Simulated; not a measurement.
in.yaml

```yaml
crystal:
  periodic: [false, false, false]
  atoms:
    - {symbol: Br, position_ang: [0.000000, 0.000000, 0.000000]}
    - {symbol: Be, position_ang: [0.000000, 0.000000, 1.719000]}
basis:
  gaussian: {orbitals: cc-pVDZ}
total_charge: 1
hamiltonian: {xc: pbe0}
correlation: {method: sc_nevpt2, electrons: outside_noble_gas, active_space: {window: {electrons: 2, orbitals: 2}}}
```

```sh
$ dft run in.yaml --threads 1 --pin off --events-out ev --progress --plain --max-ram 2393MiB
```

(1) How does this run end?

Answers

(1) Refused. The input was made wrong on purpose (active space on a functional), so the run isn't a sound calculation of what was asked.
```
Error: invalid value for `correlation.active_space`: it starts from restricted Hartree–Fock orbitals; set hamiltonian.xc: hf without magnetization.spin_polarized
```

Run time: the run behind this (2 atoms in its input) lasted 0.03 s of wall time on one thread of AMD EPYC 7B13. The host was shared, and the program was a development build.
